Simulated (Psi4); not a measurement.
**C2H3Al (ethynylalumane): PBE0/def2-TZVP**

What is the energy change on altering one bond length of C2H3Al (ethynylalumane) at PBE0/def2-TZVP? 

The calculation is run with Psi4 1.11.

6 further runs of the same task are left out: 3 that didn't finish, 3 set aside as unsound or not needed. Runs told in other sessions of the task aren't counted.

## Step 1: The molecule

The species is C2H3Al (6 atoms), meant as a singlet with charge 0. SMILES: `C#[C][AlH2]`. The coordinates come from a PBE0-D4/def2-TZVP relaxation.

Bond lengths: C1–C2 1.211 Å, C2–Al3 1.906 Å, C1–H4 1.067 Å, Al3–H5 1.580 Å, Al3–H6 1.580 Å. Angles: C1–C2–Al3 179.9°, C2–C1–H4 180.0°, C2–Al3–H5 118.8°, C2–Al3–H6 118.8°, H5–Al3–H6 122.4°.

## Step 2: Energy and forces at PBE0/def2-TZVP

Input file c2h3al.xyz:

```xyz
6
C2H3Al
C     -0.792800    -1.637600    -0.298100
C     -0.266100    -0.564200    -0.106200
Al     0.564800     1.124200     0.195000
H     -1.257000    -2.583100    -0.467400
H      1.356700     1.804700    -0.990500
H      0.436600     1.792000     1.621000
```

Input file calc.py:

```python
import psi4

psi4.set_memory('2200 MB')
psi4.set_num_threads(1)
psi4.core.set_output_file('psi4.out', False)

with open('c2h3al.xyz') as f:
    atoms = ''.join(f.readlines()[2:])
molecule = psi4.geometry('0 1\n' + atoms + 'symmetry c1\nno_reorient\nno_com')

psi4.set_options({
    'basis': 'def2-TZVP',
    'puream': True,
    'e_convergence': 1e-09,
    'd_convergence': 1e-08,
    'scf_type': 'pk',
    'dft_radial_points': 99,
    'dft_spherical_points': 590,
})

e, wfn = psi4.gradient('pbe0', return_wfn=True)
psi4.oeprop(wfn, 'DIPOLE', 'WIBERG_LOWDIN_INDICES', 'QUADRUPOLE', title='PBE0')
print('gradient / Eh bohr^-1')
print(e.np.round(6))
print(f'energy = {wfn.energy():.10f} Eh')
```

The run is started by

```console
$ python calc.py
```

psi4.out:

```text
[...]
  Running in c1 symmetry.
[...]
  Nuclear repulsion =   69.410462182866823
[...]
  Multiplicity = 1
[...]
  Nalpha       = 14
  Nbeta        = 14
[...]
    Number of basis functions: 117
[...]
   @RKS iter   1:  -319.95384071150579   -6.22314e-01   5.70915e-03 DIIS/ADIIS
[...]
   @RKS iter  10:  -320.18339843042770   -4.38263e-11   8.65739e-09 DIIS
[...]
    Orbital Energies [Eh]
    ---------------------
    Doubly Occupied:
       1A    -56.154854     2A    -10.233100     3A    -10.211946
       4A     -4.186993     5A     -2.722357     6A     -2.713899
       7A     -2.713062     8A     -0.768592     9A     -0.563046
      10A     -0.462962    11A     -0.360514    12A     -0.328930
      13A     -0.309115    14A     -0.295933
[...]
  @RKS Final Energy:  -320.18339843042770
   => Energetics <=
    Nuclear Repulsion Energy =             69.4104621828668229
    One-Electron Energy =                -578.8078446178103604
    Two-Electron Energy =                 212.1669729871667016
    DFT Exchange-Correlation Energy =     -22.9529889826508153
    Empirical Dispersion Energy =           0.0000000000000000
    VV10 Nonlocal Energy =                  0.0000000000000000
    Total Energy =                       -320.1833984304277010
[...]
  -Total Gradient:
     Atom            X                  Y                   Z
    ------   -----------------  -----------------  -----------------
       1        0.000111626234     0.000186000309     0.000044419685
       2       -0.000044198085    -0.000035606973    -0.000003810760
       3       -0.000013755392    -0.000056477255    -0.000032569622
       4        0.000005585114     0.000016377058    -0.000006995701
       5       -0.000043752195    -0.000060277082     0.000031742399
       6       -0.000015091781    -0.000049182778    -0.000032639993
[...]
 Multipole Moments:
 ------------------------------------------------------------------------------------
     Multipole            Electronic (a.u.)      Nuclear  (a.u.)        Total (a.u.)
 ------------------------------------------------------------------------------------
 L = 1.  Multiply by 2.5417464519 to convert [e a0] to [Debye]
 Dipole X            :         -2.9792680            2.8823993           -0.0968687
 Dipole Y            :         -4.7660037            4.5682239           -0.1977798
 Dipole Z            :         -0.5501764            0.5145724           -0.0356040
 Magnitude           :                                                    0.2230875
 L = 2.  Multiply by 1.3450342976 to convert [e a0^2] to [Debye ang]
 Quadrupole XX       :        -60.4623134           42.6897134          -17.7726000
 Quadrupole XY       :        -83.3520783           83.6437797            0.2917014
[...]
```

Standard output:

```text
gradient / Eh bohr^-1
[[ 1.12e-04  1.86e-04  4.40e-05]
 [-4.40e-05 -3.60e-05 -4.00e-06]
 [-1.40e-05 -5.60e-05 -3.30e-05]
 [ 6.00e-06  1.60e-05 -7.00e-06]
 [-4.40e-05 -6.00e-05  3.20e-05]
 [-1.50e-05 -4.90e-05 -3.30e-05]]
energy = -320.1833984304 Eh
```

Run time: 20 s. Hardware: 1 thread of Intel Xeon 6975P-C (Granite Rapids), shared host; peak memory 0.73 GiB.

## Step 3: The distorted shape: a single-point energy at PBE0/def2-TZVP

Input file job.inp:

```
memory 2200 mb

molecule m {
  0 1
  C     -2.69254603    -5.52871125    -0.99848971
  C     -0.50285612    -1.06618348    -0.20068891
  Al     1.06731732     2.12443011     0.36849659
  H     -3.56975690    -7.31544730    -1.31842034
  H      2.56379143     3.41038874    -1.87177373
  H      0.82505443     3.38638922     3.06324605
  units au
  symmetry c1
  no_reorient
  no_com
}

set {
  basis def2-TZVP
  reference rks
  puream true
  e_convergence 1e-09
  d_convergence 1e-08
  scf_type pk
  dft_radial_points 99
  dft_spherical_points 590
}

e_tot = energy("pbe0")
```

The run is started by

```console
$ psi4 -n 1 job.inp job.out
```

job.out:

```text
[...]
  Running in c1 symmetry.
[...]
  Nuclear repulsion =   55.217807355494458
[...]
  Multiplicity = 1
[...]
  Nalpha       = 14
  Nbeta        = 14
[...]
    Number of basis functions: 117
[...]
   @RKS iter   1:  -319.35331483492848   -6.84919e-01   5.21388e-03 DIIS/ADIIS
[...]
   @RKS iter  36:  -319.68619703334184   -4.42810e-11   7.65220e-09 DIIS
[...]
    Orbital Energies [Eh]
    ---------------------
    Doubly Occupied:
       1A    -56.179724     2A    -10.355124     3A    -10.353652
       4A     -4.209789     5A     -2.742185     6A     -2.740035
       7A     -2.735469     8A     -0.672859     9A     -0.605900
      10A     -0.419282    11A     -0.350173    12A     -0.337888
      13A     -0.241265    14A     -0.219886
[...]
  @RKS Final Energy:  -319.68619703334184
   => Energetics <=
    Nuclear Repulsion Energy =             55.2178073554944575
    One-Electron Energy =                -549.3686668661380281
    Two-Electron Energy =                 197.0973009174126958
    DFT Exchange-Correlation Energy =     -22.6326384401110019
    Empirical Dispersion Energy =           0.0000000000000000
    VV10 Nonlocal Energy =                  0.0000000000000000
    Total Energy =                       -319.6861970333418412
[...]
 Multipole Moments:
 ------------------------------------------------------------------------------------
     Multipole            Electronic (a.u.)      Nuclear  (a.u.)        Total (a.u.)
 ------------------------------------------------------------------------------------
 L = 1.  Multiply by 2.5417464519 to convert [e a0] to [Debye]
 Dipole X            :          5.4189691           -5.4781988           -0.0592297
 Dipole Y            :         12.3466592          -12.4704463           -0.1237871
 Dipole Z            :          2.5089162           -2.5315641           -0.0226479
 Magnitude           :                                                    0.1390839
[...]
```

Run time: 32 s. Hardware: 1 thread of Intel Xeon 6975P-C (Granite Rapids), shared host; peak memory 0.73 GiB.

## Step 4: Outcome

Level: PBE0/def2-TZVP.

| quantity | value |
| --- | --- |
| first shape: total energy | -320.18340 Eh |
| first shape: dipole moment | 0.57 D |
| first shape: HOMO energy | -8.05 eV |
| first shape: LUMO energy | -1.86 eV |
| first shape: HOMO–LUMO gap | 6.19 eV |
| first shape: largest force on an atom | 0.011 eV/Å |
| distorted shape: total energy | -319.68620 Eh |
| distorted shape: dipole moment | 0.35 D |
| distorted shape: HOMO energy | -5.98 eV |
| distorted shape: LUMO energy | -4.82 eV |
| distorted shape: HOMO–LUMO gap | 1.16 eV |
| energy change with the C1–C2 bond stretched from 1.211 to 2.664 Å | 13.530 eV |

One bond (distorted shape) is far stretched, which a spin-restricted single reference describes badly; a broken-symmetry solution may lie lower. With the C1–C2 bond stretched from 1.211 to 2.664 Å the energy rises by 13.53 eV (1305 kJ/mol). A restricted reference can't describe the breaking bond well at this length. With no_com the log's rotational constants are taken about the origin, not the centre of mass, so they aren't the molecule's.
